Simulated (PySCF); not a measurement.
Stepwise substitution at one centre (C F-H). All species are isolated molecules in the gas phase. Strings in code marks are SMILES.

The brightest of the four lowest singlets (TDA) from two functionals at the same geometries (B3LYP-D3(BJ)/def2-TZVP), both in PySCF: PBE-D3(BJ)/def2-TZVP and B3LYP-D3(BJ)/def2-TZVP. B3LYP has the VWN-RPA correlation part, as in Gaussian. Excitations are Tamm–Dancoff values on a coarser integration grid. The basis has no diffuse functions, so Rydberg states are missing or too high.

```
species                               PBE-D3(BJ)/def2-TZVP (eV)
------------------------------------  -------------------------
0 of 4 F replaced by H (`FC(F)(F)F`)                      13.38
1 of 4 F replaced by H (`FC(F)F`)                         10.97
2 of 4 F replaced by H                                     9.16
```

Question: What does B3LYP-D3(BJ)/def2-TZVP give for each?

Answer: 
- 0 of 4 F replaced by H (`FC(F)(F)F`): 14.47
- 1 of 4 F replaced by H (`FC(F)F`): 11.70
- 2 of 4 F replaced by H: 9.85
Over these rows, drawn at random from the members with no instability flagged (it was tested for open shells, ions and some series alone), PBE minus B3LYP-D3(BJ): mean -0.83 eV, from -1.09 eV to -0.69 eV.
